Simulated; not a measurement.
Results of PBEsol (PAW) for Si (P6₃/mmc, No. 194, 4 atoms in the cell; start mp-165; another form than the element's usual one).

Settings: plane-wave cutoff 500 eV, 12×12×6 k mesh (along the axes of the cell as run), gaussian smearing 0.02 eV, scalar-relativistic PAW data made under PBE.

Cell (relaxed at this level):

```
CELL_PARAMETERS angstrom
      3.82464     0.00000     0.00000
     -1.91232     3.31224     0.00000
      0.00000     0.00000     6.32407
ATOMIC_POSITIONS crystal
  Si 0.33333 0.66667 0.06300
  Si 0.66667 0.33333 0.93700
  Si 0.66667 0.33333 0.56300
  Si 0.33333 0.66667 0.43700
```

Question: Estimate the band gap that the calculation returns.

Answer: 
- band gap: 0.29 eV (on the SCF k mesh)

Note: the relaxation could not lower the start's symmetry, so the cell can be a saddle point above a distorted one.

Computed values are for the static lattice.

A start named mp-… is a Materials Project structure, which need not be a measured phase.
